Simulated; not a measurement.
Program: an electronic-structure code.

Input file:

```yaml
crystal:
  periodic: [false, false, false]
  atoms:
    - { symbol: "N", position_ang: [0.147782, -0.60835, -0.334478] }
    - { symbol: C, position_ang: [-0.128427, 0.55705, 0.314295] }
    - { symbol: O, position_ang: [-1.232344, 0.900821, 0.69059] }
    - { symbol: H, position_ang: [-0.607598, -1.24718, -0.54313] }
    - { symbol: H, position_ang: [1.08094, -0.837534, -0.642037] }
    - { symbol: H, position_ang: [0.781847, 1.171093, 0.46866] }
basis:
  gaussian: { orbitals: "6-31G*" }
hamiltonian:
  xc: b3lyp
  dispersion: d4
neb:
  order_check: false
  images: 2
  f_tol: 0.03
  max_iterations: 8
  initial_path: idpp
  climbing: false
  final_atoms:
    - { symbol: "N", position_ang: [0.14495062, -0.5994335, -0.35144796] }
    - { symbol: C, position_ang: [-0.12860145, 0.55752248, 0.31321976] }
    - { symbol: O, position_ang: [-1.235355, 0.91004528, 0.67263222] }
    - { symbol: H, position_ang: [1.08608931, -0.85315728, -0.61159101] }
    - { symbol: H, position_ang: [-0.61085852, -1.23711153, -0.56172648] }
```

Run as:

```bash
$ dft run input.yaml --threads 1 --pin off --max-ram 2048MiB --backend cpu --events-out ev --progress --plain --runs-dir out
```

Q: Does this input run?

A: The program refused the input.

```
Error: invalid value for `neb.final_atoms`: lists 5 atoms but crystal.atoms has 6 — the final endpoint must contain the same atoms in the same order
```

Timing: the B3LYP-D4/6-31G* path search behind this (6 atoms in its input) lasted 0.06 s of wall time on one thread of Intel Xeon at 2.5 GHz (Skylake/Cascade Lake). The host was shared with other jobs. The program was a development build.
